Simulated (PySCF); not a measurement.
Gas-phase reaction: C₄H₈ (1-butene) + 4 H → 2 C₂H₆

Energies from PySCF, thermal terms from the rigid-rotor harmonic-oscillator model, ideal gas at 1 bar. 'Table' is the NASA 1993 thermochemical table (part measured, part estimated). 6-31G* has spherical d functions here. Open shells (unrestricted): H (multiplicity 2); the rest are closed-shell singlets. B3LYP is the form with VWN-RPA correlation.

B3LYP/6-31G* gives ΔH°(298 K) = -1063.4 kJ.

Q: What does PBE/def2-SVP give, and where does the table lie?

A: PBE/def2-SVP: -1000.7 kJ. Table: -1039.2 kJ.
